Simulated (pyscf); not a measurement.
Single points on ωB97X-D3(BJ)/def2-SVP structures (PySCF, gas phase). MP2 and CC: frozen core, UHF for open shells. ΔMP2 is the change of the MP2 total energy from the triple- to the quadruple-zeta basis.

Problem. PBE/def2-TZVP puts the barrier of `[CH][CH]=[C]=[CH2]` [singlet] -> `[CH]1=[C]2[CH2][CH]12` (double ring closure; singlet surface; none broken, C–C, C–C formed) at 24.3 kJ/mol and the reaction energy at -114.7 kJ/mol, from the reactant's lowest minimum found. What do r²SCAN/def2-TZVP, ωB97M-D3(BJ)/def2-TZVP, CCSD(T)/def2-TZVPP + ΔMP2(QZVPP) give on the same structures?

Solution. r²SCAN: ΔE‡ = 34.6 kJ/mol, ΔE = -112.1 kJ/mol; ωB97M-D3(BJ): ΔE‡ = 66.6 kJ/mol, ΔE = -96.5 kJ/mol; CCSD(T): ΔE‡ = 41.6 kJ/mol, ΔE = -112.1 kJ/mol. PBE's barrier lies under all of them, by 10.4 to 42.3 kJ/mol. Its reaction energy lies under all of them, by 2.6 to 18.2 kJ/mol. :HC–CH=C=CH₂ [singlet] lies 278.5 kJ/mol over its isomer HC≡C–CH=CH₂, and others may lie lower still (electronic energy, ωB97M-D3(BJ)). cyclic C₄H₄ (SMILES C1=C2CC12) lies 182.0 kJ/mol over its isomer HC≡C–CH=CH₂, and others may lie lower still (electronic energy, ωB97M-D3(BJ)). This is the saddle that the search found; another between the same sides may lie lower. A restricted singlet here is unstable towards spin polarisation, as is usual where a triplet lies low; its energy is less safe. The CCSD(T) − MP2 part came from the unnamed code, without density fitting, on the same reference.
